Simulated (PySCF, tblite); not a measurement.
# C3H5NO: protonation, NMR shifts, electronic excitations, part 3 of 4

tblite 0.8.0 and PySCF 2.14.0. Atoms count from 0. Earlier steps stand in the parts before.

### 20 Single point (C₃H₆NO+, C#[N+]COC): wB97X-D3(BJ)/def2-TZVP

Geometry: PBE0-D3(BJ)/def2-SVP.

Job settings and geometry (Å):

```
{"job": {"kind": "sp", "xc": "wB97X", "basis": "def2-TZVP", "d3": "d3bj", "grid": 2}, "charge": 1, "multiplicity": 1}
C     -1.314350     0.463814     0.416573
O     -0.672722    -0.123186    -0.712039
C      0.390278    -0.888950    -0.478789
C      2.540617     0.652000    -0.276648
N      1.638353    -0.047821    -0.326608
H     -2.230171     0.932844     0.041367
H     -0.677308     1.236697     0.876998
H     -1.572004    -0.306233     1.160960
H      0.621992    -1.523773    -1.348271
H      0.371725    -1.486625     0.451735
H      3.406338     1.313637    -0.223939
```

What it wrote:

```text
coarse grid: 9128 points
cycle   1  E = -247.6533254534  dE =  1.061e+00  |g| = 6.510e-01  |ddm| = 2.389e+00
cycle   2  E = -247.6857883247  dE = -3.246e-02  |g| = 6.334e-01  |ddm| = 7.013e-01
cycle   3  E = -247.7518365065  dE = -6.605e-02  |g| = 8.562e-02  |ddm| = 3.209e-01
cycle   4  E = -247.7530979332  dE = -1.261e-03  |g| = 2.174e-02  |ddm| = 6.776e-02
cycle   5  E = -247.7532060738  dE = -1.081e-04  |g| = 8.634e-03  |ddm| = 2.713e-02
cycle   6  E = -247.7532177739  dE = -1.170e-05  |g| = 3.860e-03  |ddm| = 6.675e-03
cycle   7  E = -247.7532209513  dE = -3.177e-06  |g| = 9.388e-04  |ddm| = 3.098e-03
final grid: 88056 points
cycle   8  E = -247.7438469562  dE = -3.843e-05  |g| = 5.357e-03  |ddm| = 3.066e-02
cycle   9  E = -247.7438464141  dE =  5.421e-07  |g| = 5.731e-03  |ddm| = 5.074e-03
cycle  10  E = -247.7438516907  dE = -5.277e-06  |g| = 5.214e-04  |ddm| = 2.528e-03
cycle  11  E = -247.7438517297  dE = -3.907e-08  |g| = 3.560e-04  |ddm| = 4.254e-04
cycle  12  E = -247.7438517536  dE = -2.385e-08  |g| = 8.626e-05  |ddm| = 1.944e-04
cycle  13  E = -247.7438517552  dE = -1.655e-09  |g| = 1.745e-05  |ddm| = 6.267e-05
converged SCF energy = -247.7438517552
```

Run time: 7.6 s. Hardware: 1 thread of Intel Xeon Platinum 8488C, shared host; peak memory 0.67 GiB.

### 21 Single point (C₃H₆NO+, C#[N+]COC): wB97X-D3(BJ)/def2-TZVP in acetonitrile

Geometry: PBE0-D3(BJ)/def2-SVP.

The job, as its differences from that of step 20:

```diff
@@ -1,2 +1,2 @@
-{"job": {"kind": "sp", "xc": "wB97X", "basis": "def2-TZVP", "d3": "d3bj", "grid": 2}, "charge": 1, "multiplicity": 1}
+{"job": {"kind": "sp", "xc": "wB97X", "basis": "def2-TZVP", "d3": "d3bj", "grid": 2, "solvent": "acetonitrile"}, "charge": 1, "multiplicity": 1}
 C     -1.314350     0.463814     0.416573
```

What it wrote:

```text
final grid: 88056 points
cycle   1  E = -247.8414038647  dE = -1.479e-03  |g| = 2.287e-02  |ddm| = 1.395e-01
cycle   2  E = -247.8415221053  dE = -1.182e-04  |g| = 1.865e-02  |ddm| = 4.003e-02
cycle   3  E = -247.8415838662  dE = -6.176e-05  |g| = 4.699e-03  |ddm| = 1.128e-02
cycle   4  E = -247.8415916771  dE = -7.811e-06  |g| = 1.589e-03  |ddm| = 8.832e-03
cycle   5  E = -247.8415923785  dE = -7.014e-07  |g| = 9.180e-04  |ddm| = 2.290e-03
cycle   6  E = -247.8415925533  dE = -1.748e-07  |g| = 1.394e-04  |ddm| = 7.128e-04
cycle   7  E = -247.8415925597  dE = -6.434e-09  |g| = 4.741e-05  |ddm| = 2.465e-04
converged SCF energy = -247.8415925597
```

Run time: 7 s. Hardware: 1 thread of Intel Xeon Platinum 8488C, shared host; peak memory 0.76 GiB.

### 22 Single point (C3H6NO+, C#[N+]COC): wB97X-D3(BJ)/def2-TZVP in water

Geometry: PBE0-D3(BJ)/def2-SVP.

The job, as its differences from that of step 21:

```diff
@@ -1,2 +1,2 @@
-{"job": {"kind": "sp", "xc": "wB97X", "basis": "def2-TZVP", "d3": "d3bj", "grid": 2, "solvent": "acetonitrile"}, "charge": 1, "multiplicity": 1}
+{"job": {"kind": "sp", "xc": "wB97X", "basis": "def2-TZVP", "d3": "d3bj", "grid": 2, "solvent": "water"}, "charge": 1, "multiplicity": 1}
 C     -1.314350     0.463814     0.416573
```

What it wrote:

```text
final grid: 88056 points
cycle   1  E = -247.8430004082  dE = -1.548e-03  |g| = 2.336e-02  |ddm| = 1.423e-01
cycle   2  E = -247.8431260379  dE = -1.256e-04  |g| = 1.898e-02  |ddm| = 4.125e-02
cycle   3  E = -247.8431901379  dE = -6.410e-05  |g| = 4.834e-03  |ddm| = 1.155e-02
cycle   4  E = -247.8431985040  dE = -8.366e-06  |g| = 1.614e-03  |ddm| = 9.222e-03
cycle   5  E = -247.8431992329  dE = -7.289e-07  |g| = 9.328e-04  |ddm| = 2.360e-03
cycle   6  E = -247.8431994133  dE = -1.804e-07  |g| = 1.432e-04  |ddm| = 7.273e-04
cycle   7  E = -247.8431994200  dE = -6.749e-09  |g| = 4.858e-05  |ddm| = 2.544e-04
converged SCF energy = -247.8431994200
```

Run time: 7 s. Hardware: 1 thread of Intel Xeon Platinum 8488C, shared host; peak memory 0.74 GiB.

### 23 Relaxing the molecule with GFN2-xTB

This step treats C3H6NO+, `C[OH+]CC#N`.

Job settings and geometry (Å):

```
{"job": {"kind": "relax", "xc": "GFN2-xTB", "basis": "xTB"}, "charge": 1, "multiplicity": 1}
C     -1.324600     0.181700     0.176000
O     -0.496600    -0.266200    -0.852400
C      0.809400    -0.596400    -0.391200
C      1.559100     0.603700     0.030500
N      2.128600     1.525700     0.420900
H     -2.330800     0.368400    -0.288800
H     -0.977000     1.136800     0.617800
H     -1.448200    -0.552000     0.992600
H      1.337100    -1.058900    -1.237800
H      0.776000    -1.322700     0.445000
H     -0.279900     0.532400    -1.362200
```

What it wrote:

```text
step      E/eV     max force
  0    -432.99280    2.714
  1    -433.06228    4.622
  2    -433.09448    2.693
  3    -433.16334    0.638
  4    -433.18471    0.539
  5    -433.22076    0.717
  6    -433.23577    0.398
  7    -433.24182    0.190
  8    -433.24578    0.192
  9    -433.24863    0.180
 10    -433.25021    0.123
 11    -433.25145    0.106
 12    -433.25258    0.115
 13    -433.25344    0.097
 14    -433.25406    0.086
 15    -433.25464    0.083
 16    -433.25531    0.090
 17    -433.25608    0.108
 18    -433.25683    0.076
 19    -433.25743    0.068
 20    -433.25782    0.054
 21    -433.25809    0.061
 22    -433.25830    0.041
 23    -433.25848    0.047
 24    -433.25862    0.039
 25    -433.25871    0.038
 26    -433.25878    0.029
 27    -433.25884    0.028
 28    -433.25893    0.042
 29    -433.25903    0.041
 30    -433.25914    0.037
 31    -433.25926    0.039
 32    -433.25938    0.042
 33    -433.25950    0.049
 34    -433.25960    0.035
 35    -433.25968    0.026
 36    -433.25975    0.033
 37    -433.25983    0.042
 38    -433.25989    0.032
 39    -433.25994    0.015
 40    -433.25997    0.015
 41    -433.26001    0.026
 42    -433.26006    0.034
 43    -433.26011    0.028
 44    -433.26014    0.015
 45    -433.26016    0.014
 46    -433.26018    0.018
 47    -433.26020    0.017
 48    -433.26021    0.012
 49    -433.26022    0.011
 50    -433.26023    0.012
 51    -433.26024    0.012
 52    -433.26025    0.009
```

Along the way: (not every step is listed)

| step | energy from step 0 (eV) | largest force (eV/Å) |
| --- | --- | --- |
| 0 | 0.0000 | 2.7136 |
| 1 | -0.0695 | 4.6221 |
| 2 | -0.1017 | 2.6930 |
| 3 | -0.1705 | 0.6380 |
| 4 | -0.1919 | 0.5395 |
| 5 | -0.2280 | 0.7168 |
| 6 | -0.2430 | 0.3982 |
| 7 | -0.2490 | 0.1904 |
| 8 | -0.2530 | 0.1917 |
| 11 | -0.2586 | 0.1064 |
| 14 | -0.2613 | 0.0863 |
| 17 | -0.2633 | 0.1083 |
| 20 | -0.2650 | 0.0538 |
| 23 | -0.2657 | 0.0470 |
| 26 | -0.2660 | 0.0291 |
| 29 | -0.2662 | 0.0410 |
| 32 | -0.2666 | 0.0419 |
| 35 | -0.2669 | 0.0257 |
| 38 | -0.2671 | 0.0319 |
| 41 | -0.2672 | 0.0255 |
| 44 | -0.2673 | 0.0148 |
| 47 | -0.2674 | 0.0171 |
| 48 | -0.2674 | 0.0116 |
| 49 | -0.2674 | 0.0111 |
| 50 | -0.2674 | 0.0116 |
| 51 | -0.2674 | 0.0118 |
| 52 | -0.2674 | 0.0093 |

Close pairs (by a distance rule), those that changed most:

| bond | before (Å) | after (Å) | change (Å) |
| --- | --- | --- | --- |
| C0–O1 | 1.394 | 1.455 | +0.061 |
| O1–C2 | 1.424 | 1.461 | +0.037 |
| C0–H5 | 1.124 | 1.089 | -0.035 |
| C2–C3 | 1.477 | 1.454 | -0.023 |
| C0–H6 | 1.108 | 1.091 | -0.017 |
| C0–H7 | 1.105 | 1.090 | -0.015 |
| C3–N4 | 1.152 | 1.139 | -0.013 |
| C2–H9 | 1.108 | 1.096 | -0.012 |

The end geometry stands in the next job.

### 24 Vibrational analysis with GFN2-xTB

Job settings and geometry (Å):

```
{"job": {"kind": "ir", "xc": "GFN2-xTB", "basis": "xTB"}, "charge": 1, "multiplicity": 1}
C     -1.356035     0.231549     0.209647
O     -0.476660    -0.265640    -0.837597
C      0.874583    -0.587958    -0.384723
C      1.589431     0.586112     0.088110
N      2.109813     1.534111     0.445812
H     -2.319125     0.454899    -0.247192
H     -0.951357     1.121744     0.693305
H     -1.487993    -0.563814     0.942930
H      1.408421    -1.039543    -1.229305
H      0.787225    -1.327140     0.419853
H     -0.425086     0.408268    -1.550457
```

What it wrote:

```text
mode    cm-1     km/mol
  1      93.6     12.46
  2     158.3     11.80
  3     233.8      9.33
  4     343.2      2.32
  5     384.6      0.15
  6     570.2      3.06
  7     801.8    169.47
  8     848.7      8.75
  9     926.4     59.33
 10     958.1      1.47
 11     986.3     21.73
 12    1064.1     19.37
 13    1106.2      8.98
 14    1170.2      1.79
 15    1230.1     69.36
 16    1278.2     15.01
 17    1373.5     43.83
 18    1391.2     12.31
 19    1418.0     33.07
 20    1426.1     41.04
 21    2416.1     54.08
 22    2965.1     15.61
 23    2973.5     11.92
 24    3031.2      0.50
 25    3053.4      4.66
 26    3057.4      8.67
 27    3220.8    114.20
ZPE 230.162  H(298)-E 248.373  G(298)-E 153.969 kJ/mol  S 316.63 J/(mol K)
```

Which atoms move in the most intense modes:

| cm⁻¹ | km/mol | atoms |
| --- | --- | --- |
| 802 | 169.5 | H10 44 %, O1 24 %, C2 11 % |
| 926 | 59.3 | C2 26 %, H9 18 %, O1 12 %, H10 10 % |
| 1230 | 69.4 | H10 44 %, H8 22 %, O1 11 % |
| 1374 | 43.8 | H9 45 %, H8 45 % |
| 1418 | 33.1 | H5 37 %, H6 34 %, H7 22 % |
| 1426 | 41.0 | H7 50 %, H6 26 %, H5 18 % |
| 2416 | 54.1 | C3 59 %, N4 40 % |
| 3221 | 114.2 | H10 94 % |

### 25 Optimising the geometry at PBE0-D3(BJ)/def2-SVP

This step treats C3H6NO+, `C[OH+]CC#N`.

The job, as its differences from that of step 24:

```diff
@@ -1,2 +1,2 @@
-{"job": {"kind": "ir", "xc": "GFN2-xTB", "basis": "xTB"}, "charge": 1, "multiplicity": 1}
+{"job": {"xc": "PBE0", "basis": "def2-SVP", "d3": "d3bj", "grid": 1, "kind": "geom"}, "charge": 1, "multiplicity": 1}
 C     -1.356035     0.231549     0.209647
```

What it wrote:

```text
step   0  E = -247.07889209  max force = 0.036920
step   1  E = -247.08241955  max force = 0.006797
step   2  E = -247.08259631  max force = 0.001230
step   3  E = -247.08261810  max force = 0.000462
step   4  E = -247.08262266  max force = 0.000334
optimisation converged
```

Run time: 13 s. Hardware: 1 thread of Intel Xeon Platinum 8488C, shared host.

The steps of the relaxation:

| step | energy from step 0 (eV) | largest force component (eV/Å) |
| --- | --- | --- |
| 0 | 0.0000 | 1.8985 |
| 1 | -0.0960 | 0.3495 |
| 2 | -0.1008 | 0.0632 |
| 3 | -0.1014 | 0.0238 |
| 4 | -0.1015 | 0.0172 |

Distances of close pairs at the start and the end, largest changes first:

| bond | before (Å) | after (Å) | change (Å) |
| --- | --- | --- | --- |
| C0–O1 | 1.455 | 1.480 | +0.025 |
| C3–N4 | 1.139 | 1.156 | +0.017 |
| O1–C2 | 1.461 | 1.473 | +0.012 |
| C0–H6 | 1.091 | 1.098 | +0.007 |
| C0–H5 | 1.089 | 1.095 | +0.006 |
| C0–H7 | 1.090 | 1.095 | +0.005 |
| O1–H10 | 0.982 | 0.978 | -0.004 |
| C2–H9 | 1.096 | 1.099 | +0.003 |

The end geometry stands in the next job.

| at the end point | value |
| --- | --- |
| point group (found at 0.08 Å tolerance) | C1 |
| rotational constants (GHz, main isotopes) | 10.656, 3.292, 2.755 |

### 26 Harmonic vibrations (C3H6NO+, C[OH+]CC#N): PBE0-D3(BJ)/def2-SVP

Job settings and geometry (Å):

```
{"job": {"xc": "PBE0", "basis": "def2-SVP", "d3": "d3bj", "grid": 2, "kind": "hessian"}, "charge": 1, "multiplicity": 1}
C     -1.385523     0.278477     0.256159
O     -0.461203    -0.215420    -0.788562
C      0.906039    -0.600550    -0.398665
C      1.635370     0.552693     0.098016
N      2.170831     1.502593     0.481326
H     -2.341484     0.444865    -0.252180
H     -0.971976     1.196738     0.693141
H     -1.466996    -0.533894     0.986312
H      1.363124    -1.037579    -1.298366
H      0.785173    -1.383462     0.363591
H     -0.474748     0.341159    -1.592498
```

What it wrote:

```text
coarse grid: 9128 points
cycle   1  E = -246.9660673292  dE =  8.468e-01  |g| = 5.301e-01  |ddm| = 3.338e+00
cycle   2  E = -246.7142612073  dE =  2.518e-01  |g| = 1.168e+00  |ddm| = 1.444e+00
cycle   3  E = -247.0424042701  dE = -3.281e-01  |g| = 8.894e-02  |ddm| = 9.636e-01
cycle   4  E = -247.0437287371  dE = -1.324e-03  |g| = 4.203e-02  |ddm| = 9.931e-02
cycle   5  E = -247.0440769241  dE = -3.482e-04  |g| = 1.042e-02  |ddm| = 3.538e-02
cycle   6  E = -247.0440960885  dE = -1.916e-05  |g| = 3.521e-03  |ddm| = 1.076e-02
cycle   7  E = -247.0440984866  dE = -2.398e-06  |g| = 4.931e-04  |ddm| = 3.015e-03
final grid: 88056 points
cycle   8  E = -247.0826137185  dE = -1.717e-05  |g| = 9.529e-03  |ddm| = 2.398e-02
cycle   9  E = -247.0825989352  dE =  1.478e-05  |g| = 1.327e-02  |ddm| = 1.538e-02
cycle  10  E = -247.0826317918  dE = -3.286e-05  |g| = 1.451e-03  |ddm| = 8.900e-03
cycle  11  E = -247.0826322047  dE = -4.128e-07  |g| = 5.933e-04  |ddm| = 1.359e-03
cycle  12  E = -247.0826322798  dE = -7.516e-08  |g| = 1.119e-04  |ddm| = 4.654e-04
cycle  13  E = -247.0826322824  dE = -2.582e-09  |g| = 1.991e-05  |ddm| = 9.297e-05
cycle  14  E = -247.0826322825  dE = -1.012e-10  |g| = 3.513e-06  |ddm| = 2.771e-05
cycle  15  E = -247.0826322825  dE = -4.661e-12  |g| = 6.027e-07  |ddm| = 4.803e-06
converged SCF energy = -247.0826322825

mode    cm-1
  1      93.2
  2     147.8
  3     219.6
  4     331.9
  5     362.5
  6     582.5
  7     641.5
  8     828.7
  9     936.8
 10     992.5
 11     992.9
 12    1146.8
 13    1171.2
 14    1289.7
 15    1368.0
 16    1431.2
 17    1436.6
 18    1449.1
 19    1456.2
 20    1473.4
 21    2427.8
 22    3098.9
 23    3122.2
 24    3196.5
 25    3242.7
 26    3256.1
 27    3697.7
ZPE 241.611  H(298)-E 260.051  G(298)-E 165.033 kJ/mol  S 318.69 J/(mol K)
```

Wall time 1.9 min (1 thread of Intel Xeon Platinum 8488C, shared host); peak memory 1.4 GiB.

Zero-point energy 241.61 kJ/mol (xTB gave 230.16).

### 27 Single point (C3H6NO+, C[OH+]CC#N): wB97X-D3(BJ)/def2-TZVP

Geometry: PBE0-D3(BJ)/def2-SVP.

The job, as its differences from that of step 26:

```diff
@@ -1,2 +1,2 @@
-{"job": {"xc": "PBE0", "basis": "def2-SVP", "d3": "d3bj", "grid": 2, "kind": "hessian"}, "charge": 1, "multiplicity": 1}
+{"job": {"kind": "sp", "xc": "wB97X", "basis": "def2-TZVP", "d3": "d3bj", "grid": 2}, "charge": 1, "multiplicity": 1}
 C     -1.385523     0.278477     0.256159
```

What it wrote:

```text
coarse grid: 9128 points
cycle   1  E = -247.6067789341  dE =  1.027e+00  |g| = 6.935e-01  |ddm| = 2.344e+00
cycle   2  E = -247.5425451470  dE =  6.423e-02  |g| = 9.775e-01  |ddm| = 1.069e+00
cycle   3  E = -247.7404183494  dE = -1.979e-01  |g| = 9.393e-02  |ddm| = 6.272e-01
cycle   4  E = -247.7421105058  dE = -1.692e-03  |g| = 3.962e-02  |ddm| = 9.240e-02
cycle   5  E = -247.7424464147  dE = -3.359e-04  |g| = 6.802e-03  |ddm| = 4.373e-02
cycle   6  E = -247.7424574881  dE = -1.107e-05  |g| = 3.555e-03  |ddm| = 1.233e-02
cycle   7  E = -247.7424598885  dE = -2.400e-06  |g| = 1.009e-03  |ddm| = 4.055e-03
final grid: 88056 points
cycle   8  E = -247.7325932774  dE = -4.415e-05  |g| = 5.995e-03  |ddm| = 4.569e-02
cycle   9  E = -247.7325932314  dE =  4.604e-08  |g| = 6.197e-03  |ddm| = 5.780e-03
cycle  10  E = -247.7325991712  dE = -5.940e-06  |g| = 4.536e-04  |ddm| = 2.496e-03
cycle  11  E = -247.7325992066  dE = -3.537e-08  |g| = 3.100e-04  |ddm| = 4.588e-04
cycle  12  E = -247.7325992248  dE = -1.828e-08  |g| = 1.099e-04  |ddm| = 2.627e-04
cycle  13  E = -247.7325992279  dE = -3.019e-09  |g| = 2.640e-05  |ddm| = 7.251e-05
converged SCF energy = -247.7325992279
```

Run time: 7.9 s. Hardware: 1 thread of Intel Xeon Platinum 8488C, shared host; peak memory 0.64 GiB.

### 28 Single point (C3H6NO+, C[OH+]CC#N): wB97X-D3(BJ)/def2-TZVP in acetonitrile

Geometry: PBE0-D3(BJ)/def2-SVP.

The job, as its differences from that of step 27:

```diff
@@ -1,2 +1,2 @@
-{"job": {"kind": "sp", "xc": "wB97X", "basis": "def2-TZVP", "d3": "d3bj", "grid": 2}, "charge": 1, "multiplicity": 1}
+{"job": {"kind": "sp", "xc": "wB97X", "basis": "def2-TZVP", "d3": "d3bj", "grid": 2, "solvent": "acetonitrile"}, "charge": 1, "multiplicity": 1}
 C     -1.385523     0.278477     0.256159
```

What it wrote:

```text
final grid: 88056 points
cycle   1  E = -247.8485964615  dE = -3.289e-03  |g| = 9.608e-02  |ddm| = 2.531e-01
cycle   2  E = -247.8474708310  dE =  1.126e-03  |g| = 1.238e-01  |ddm| = 1.450e-01
cycle   3  E = -247.8505362254  dE = -3.065e-03  |g| = 9.265e-03  |ddm| = 6.512e-02
cycle   4  E = -247.8505699535  dE = -3.373e-05  |g| = 3.428e-03  |ddm| = 3.169e-02
cycle   5  E = -247.8505724570  dE = -2.504e-06  |g| = 9.417e-04  |ddm| = 6.485e-03
cycle   6  E = -247.8505726653  dE = -2.083e-07  |g| = 1.668e-04  |ddm| = 2.905e-03
cycle   7  E = -247.8505726776  dE = -1.232e-08  |g| = 5.574e-05  |ddm| = 9.542e-04
cycle   8  E = -247.8505726793  dE = -1.708e-09  |g| = 1.555e-05  |ddm| = 2.410e-04
converged SCF energy = -247.8505726793
```

Wall time 8 s (1 thread of Intel Xeon Platinum 8488C, shared host); peak memory 0.73 GiB.

### 29 Single point (C3H6NO+, C[OH+]CC#N): wB97X-D3(BJ)/def2-TZVP in water

Geometry: PBE0-D3(BJ)/def2-SVP.

The job, as its differences from that of step 28:

```diff
@@ -1,2 +1,2 @@
-{"job": {"kind": "sp", "xc": "wB97X", "basis": "def2-TZVP", "d3": "d3bj", "grid": 2, "solvent": "acetonitrile"}, "charge": 1, "multiplicity": 1}
+{"job": {"kind": "sp", "xc": "wB97X", "basis": "def2-TZVP", "d3": "d3bj", "grid": 2, "solvent": "water"}, "charge": 1, "multiplicity": 1}
 C     -1.385523     0.278477     0.256159
```

What it wrote:

```text
final grid: 88056 points
cycle   1  E = -247.8506049083  dE = -3.450e-03  |g| = 9.784e-02  |ddm| = 2.585e-01
cycle   2  E = -247.8494645028  dE =  1.140e-03  |g| = 1.256e-01  |ddm| = 1.478e-01
cycle   3  E = -247.8526212563  dE = -3.157e-03  |g| = 9.570e-03  |ddm| = 6.614e-02
cycle   4  E = -247.8526575236  dE = -3.627e-05  |g| = 3.501e-03  |ddm| = 3.280e-02
cycle   5  E = -247.8526601376  dE = -2.614e-06  |g| = 9.642e-04  |ddm| = 6.621e-03
cycle   6  E = -247.8526603560  dE = -2.184e-07  |g| = 1.711e-04  |ddm| = 2.974e-03
cycle   7  E = -247.8526603689  dE = -1.287e-08  |g| = 5.702e-05  |ddm| = 9.789e-04
cycle   8  E = -247.8526603707  dE = -1.766e-09  |g| = 1.575e-05  |ddm| = 2.471e-04
converged SCF energy = -247.8526603707
```

It took 8 s on 1 thread of Intel Xeon Platinum 8488C, shared host; peak memory 0.73 GiB.

### 30 Protonation: wB97X-D3(BJ)/def2-TZVP

This step combines the energies above: geometries from PBE0-D3(BJ)/def2-SVP, zero-point and thermal terms from PBE0-D3(BJ)/def2-SVP.

Job settings and geometry (Å):

```
{"job": {"kind": "pa", "geom": {"xc": "PBE0", "basis": "def2-SVP", "d3": "d3bj", "grid": 1}, "hess": 1, "level": {"xc": "wB97X", "basis": "def2-TZVP", "d3": "d3bj", "solvents": ["acetonitrile", "water"]}}, "charge": 0, "multiplicity": 1}
C     -1.340819     0.187785     0.181241
O     -0.485842    -0.274903    -0.829386
C      0.791951    -0.588757    -0.394352
C      1.561548     0.589066     0.051081
N      2.131855     1.529587     0.409566
H     -2.319782     0.370145    -0.280007
H     -0.977398     1.130999     0.628763
H     -1.459613    -0.561029     0.987563
H      1.328073    -1.052021    -1.236528
H      0.785384    -1.320007     0.439692
```

Output (the driver's rows laid out field by field):

```text
protonation site by site, wB97X-D3(BJ)/def2-TZVP // PBE0-D3(BJ)/def2-SVP

row 1
  formula                 C3H6NO
  charge                  1
  multiplicity            1
  smiles                  COCC#[NH+]
  kept                    yes
  pieces                  1
  point_group             C1
  atom                    4
  element                 N
  electronic              806.63
  enthalpy                783.66
  free_energy             753.54
  solution                acetonitrile 988.98, water 992.62
  share_gas               0.9984
  share_solution          acetonitrile 0.9061, water 0.8619

row 2
  formula                 C3H6NO
  charge                  1
  multiplicity            1
  smiles                  C#[N+]COC
  kept                    no
  pieces                  1
  point_group             C1
  atom                    3
  element                 C
  bonds                   0 1; 0 5; 0 6; 0 7; 1 2; 2 4; 2 8; 2 9; 3 4; 3 10
  electronic              790.53
  enthalpy                767.17
  free_energy             737.65
  solution                acetonitrile 964.97, water 968.43
  share_gas               0.001642
  share_solution          acetonitrile 5.634e-05, water 4.984e-05

row 3
  formula                 C3H6NO
  charge                  1
  multiplicity            1
  smiles                  C[OH+]CC#N
  kept                    yes
  pieces                  1
  point_group             C1
  atom                    1
  element                 O
  electronic              760.99
  enthalpy                732.97
  free_energy             702.92
  solution                acetonitrile 983.36, water 988.08
  share_gas               1.352e-09
  share_solution          acetonitrile 0.09388, water 0.1381
```

It took 9.7 min on 1 thread of Intel Xeon Platinum 8488C, shared host; peak memory 0.73 GiB.

Energy given off on adding a proton (kJ/mol, gas phase, 298 K for the thermal columns):

| site | product | electronic | enthalpy | free energy |
| --- | --- | --- | --- | --- |
| N4 | COCC#[NH+] | 806.6 | 783.7 | 753.5 |
| C3 | C#[N+]COC (rearranged) | 790.5 | 767.2 | 737.6 |
| O1 | C[OH+]CC#N | 761.0 | 733.0 | 702.9 |

Free energies in a continuum (kJ/mol, same sign; the bare proton is left unsolvated, so these are no solution acidities or basicities): acetonitrile: N4 989.0, C3 965.0, O1 983.4; water: N4 992.6, C3 968.4, O1 988.1.

[end of part 3 of 4]
